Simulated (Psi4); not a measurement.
# OMP2/aug-cc-pVDZ (density fitting for correlation) run of CH4AlCl (SMILES [CH3][AlH][Cl])

Aim: the vertical singlet–triplet gap of CH4AlCl at OMP2/aug-cc-pVDZ (density fitting for correlation), from 2 runs. 

The results are computed with Psi4 1.11.

1 further run of the same task is left out (it didn't finish).

## 1. Starting point

The species is CH4AlCl (7 atoms), meant as a singlet with charge 0. SMILES: `[CH3][AlH][Cl]`. The coordinates come from a PBE0-D4/def2-TZVP relaxation.

Bond lengths: C1–Al2 1.938 Å, Al2–Cl3 2.105 Å, C1–H4 1.095 Å, C1–H5 1.091 Å, C1–H6 1.095 Å, Al2–H7 1.579 Å. Angles: C1–Al2–Cl3 119.4°, C1–Al2–H7 124.6°, Cl3–Al2–H7 116.1°, Al2–C1–H4 110.5°, Al2–C1–H5 112.6°, Al2–C1–H6 110.6°, H4–C1–H5 108.2°, H4–C1–H6 106.4°, H5–C1–H6 108.2°.

## 2. A single-point energy at OMP2/aug-cc-pVDZ (density fitting for correlation)

ch4alcl.xyz reads:

```xyz
7
CH4AlCl
C     -0.712200     0.523000    -0.285500
Al     0.857100    -0.506700     0.197600
Cl     0.695700    -2.008100     1.663900
H     -0.538800     1.590300    -0.112400
H     -1.598400     0.225700     0.277700
H     -0.932100     0.413800    -1.352500
H      2.289900    -0.306000    -0.434600
```

calc.py reads:

```python
import psi4

psi4.set_memory(1600000000)
psi4.set_num_threads(1)
psi4.set_output_file('run.log', False)

with open('ch4alcl.xyz') as f:
    atoms = ''.join(f.readlines()[2:])
molecule = psi4.geometry('0 1\n' + atoms + 'symmetry c1')

psi4.set_options({
    'basis': 'aug-cc-pVDZ',
    'puream': True,
    'e_convergence': 1e-09,
    'd_convergence': 1e-08,
    'scf_type': 'pk',
    'num_frozen_docc': 11,
})

e_tot, wfn = psi4.energy('omp2', return_wfn=True)
print('E =', round(e_tot, 9))
```

Run with:

```sh
$ python calc.py
```

run.log, shortened:

```text
[...]
  Running in c1 symmetry.
[...]
  Nuclear repulsion =  125.578319224039163
[...]
  Multiplicity = 1
[...]
  Nalpha       = 20
  Nbeta        = 20
[...]
    Number of basis functions: 113
[...]
   @RHF iter   1:  -741.58759752625053   -6.98316e-01   3.86266e-03 DIIS/ADIIS
[...]
   @RHF iter  10:  -741.69821964759478   -4.11546e-11   8.94669e-09 DIIS
[...]
    Orbital Energies [Eh]
    ---------------------
    Doubly Occupied:
       1A   -104.810669     2A    -58.507441     3A    -11.213844
       4A    -10.539160     5A     -8.006050     6A     -8.004179
       7A     -8.003940     8A     -4.920824     9A     -3.235790
      10A     -3.234492    11A     -3.232535    12A     -1.072211
      13A     -0.935796    14A     -0.573416    15A     -0.558670
      16A     -0.553168    17A     -0.476226    18A     -0.469365
      19A     -0.462608    20A     -0.415181
[...]
  @RHF Final Energy:  -741.69821964759478
   => Energetics <=
    Nuclear Repulsion Energy =            125.5783192240391628
    One-Electron Energy =               -1276.1019455907742213
    Two-Electron Energy =                 408.8254067191401759
    Total Energy =                       -741.6982196475948967
[...]
 Multipole Moments:
 ------------------------------------------------------------------------------------
     Multipole            Electronic (a.u.)      Nuclear  (a.u.)        Total (a.u.)
 ------------------------------------------------------------------------------------
 L = 1.  Multiply by 2.5417464519 to convert [e a0] to [Debye]
 Dipole X            :          2.8940103           -3.0946823           -0.2006720
 Dipole Y            :         -5.3743082            5.9623888            0.5880806
 Dipole Z            :          4.1628818           -4.6563575           -0.4934757
 Magnitude           :                                                    0.7934900
[...]
	Warning: cc_lambda option is changed to TRUE
	For this residual convergence, default PCG convergence is:     1.00e-07
[...]
	DF-MP2 Total Energy (a.u.)         :  -742.06450034341617
[...]
	DF-MP2 Total Energy (a.u.)         :  -742.06719851731032
[...]
	DF-OMP2 Total Energy (a.u.)        :  -742.06719851731600
[...]
```

Standard output:

```text
E = -742.067198517
```

It took 39 s on 1 thread of AMD EPYC 7R43 (Zen 3), shared host; peak memory 0.6 GiB.

## 3. The triplet

job.json reads:

```json
{
  "schema_name": "qcschema_input",
  "schema_version": 1,
  "molecule": {
    "schema_name": "qcschema_molecule",
    "schema_version": 2,
    "symbols": ["C", "Al", "Cl", "H", "H", "H", "H"],
    "geometry": [-1.34586295, 0.98832676, -0.53951681, 1.61968426, -0.95752423, 0.37340988, 1.31468246, -3.79475903, 3.1443153, -1.01818444, 3.00523146, -0.21240522, -3.02053824, 0.42651119, 0.52477694, -1.76141372, 0.78196867, -2.55585458, 4.32728385, -0.57825619, -0.82127497],
    "molecular_charge": 0,
    "molecular_multiplicity": 3,
    "fix_symmetry": "c1"
  },
  "driver": "energy",
  "model": {
    "method": "omp2",
    "basis": "aug-cc-pVDZ"
  },
  "keywords": {
    "reference": "uhf",
    "puream": true,
    "e_convergence": 1e-09,
    "d_convergence": 1e-08,
    "scf_type": "pk",
    "num_frozen_docc": 11,
    "maxiter": 200
  }
}
```

Run with:

```sh
$ psi4 --qcschema job.json -n 1 --memory 1600MB
```

stdout, shortened:

```text
[...]
  Running in c1 symmetry.
[...]
  Nuclear repulsion =  125.578319278460981
[...]
  Multiplicity = 3
[...]
  Nalpha       = 21
  Nbeta        = 19
[...]
    Number of basis functions: 113
[...]
   @UHF iter   1:  -741.35280986115185   -4.63528e-01   3.75239e-03 ADIIS/DIIS
[...]
   @UHF iter  24:  -741.48824450160430   -8.79254e-10   6.62977e-09 DIIS
[...]
   @S^2 Observed:                2.008199204E+00
[...]
  @UHF Final Energy:  -741.48824450160430
   => Energetics <=
    Nuclear Repulsion Energy =            125.5783192784609810
    One-Electron Energy =               -1275.5592793576056465
    Two-Electron Energy =                 408.4927155775402525
    Total Energy =                       -741.4882445016042993
  UHF NO Occupations:
  HONO-2 :   19  A 1.9970771
  HONO-1 :   20  A 1.0000000
[...]
 Multipole Moments:
 ------------------------------------------------------------------------------------
     Multipole            Electronic (a.u.)      Nuclear  (a.u.)        Total (a.u.)
 ------------------------------------------------------------------------------------
 L = 1.  Multiply by 2.5417464519 to convert [e a0] to [Debye]
 Dipole X            :          3.3100703           -3.0946823            0.2153879
 Dipole Y            :         -5.1723618            5.9623888            0.7900270
 Dipole Z            :          3.8535199           -4.6563575           -0.8028376
 Magnitude           :                                                    1.1467706
[...]
	Warning: cc_lambda option is changed to TRUE
	For this residual convergence, default PCG convergence is:     1.00e-07
[...]
	DF-SCS-MP2 Total Energy (a.u.)     :  -741.84305161390921
	DF-SOS-MP2 Total Energy (a.u.)     :  -741.84007570208973
[...]
	DF-SCS-OMP2 Total Energy (a.u.)    :  -741.85429984921029
	DF-SOS-OMP2 Total Energy (a.u.)    :  -741.82320326109880
	DF-SCS(N)-OMP2 Total Energy (a.u.) :  -741.64256715631245
[...]
	DF-OMP2 Total Energy (a.u.)        :  -741.85902201014608
[...]
```

The result, in JSON:

```text
{
 "driver": "energy",
 "model": {
  "method": "omp2",
  "basis": "aug-cc-pVDZ"
 },
 "success": true,
 "return_result": -741.8590220101461,
 "properties": {
  "calcinfo_nbasis": 113,
  "calcinfo_nmo": 113,
  "calcinfo_nalpha": 21,
  "calcinfo_nbeta": 19,
  "calcinfo_natom": 7,
  "nuclear_repulsion_energy": 125.57831927846098,
  "return_energy": -741.8590220101461,
  "scf_one_electron_energy": -1275.5592793576056,
  "scf_two_electron_energy": 408.49271557754025,
  "scf_dipole_moment": [0.2153879457437804, 0.7900270071879092, -0.8028376213353048],
  "scf_total_energy": -741.4882445016043,
  "scf_iterations": 24,
  "mp2_same_spin_correlation_energy": -0.09011955095510199,
  "mp2_opposite_spin_correlation_energy": -0.2706393849887566,
  "mp2_singles_energy": 0.0,
  "mp2_doubles_energy": -0.3607589359438586,
  "mp2_correlation_energy": -0.36075893594386343,
  "mp2_total_energy": -741.8490034375482
 }
}
```

It took 1.8 min on 1 thread of AMD EPYC 7R43 (Zen 3), shared host; peak memory 0.6 GiB.

## 4. Results

At OMP2/aug-cc-pVDZ (density fitting for correlation), 11 core orbitals frozen:

| quantity | value |
| --- | --- |
| singlet: total energy | -742.06720 Eh |
| singlet: HOMO energy (Hartree–Fock orbitals) | -11.30 eV |
| singlet: LUMO energy (Hartree–Fock orbitals) | 0.72 eV |
| singlet: HOMO–LUMO gap (Hartree–Fock orbitals) | 12.02 eV |
| singlet: correlation energy (11 core orbitals frozen) | -369.0 mEh |
| triplet: total energy | -741.85902 Eh |
| triplet: HOMO energy (Hartree–Fock orbitals) (highest over α and β) | -5.47 eV |
| triplet: LUMO energy (Hartree–Fock orbitals) (lowest over α and β) | -3.10 eV |
| triplet: correlation energy (11 core orbitals frozen) | -370.8 mEh |
| triplet: ⟨S²⟩ of the reference determinant | 2.008 |
| vertical energy of the triplet above the singlet | 5.665 eV |

In words: At this shape the triplet lies 5.66 eV (547 kJ/mol) above the singlet.
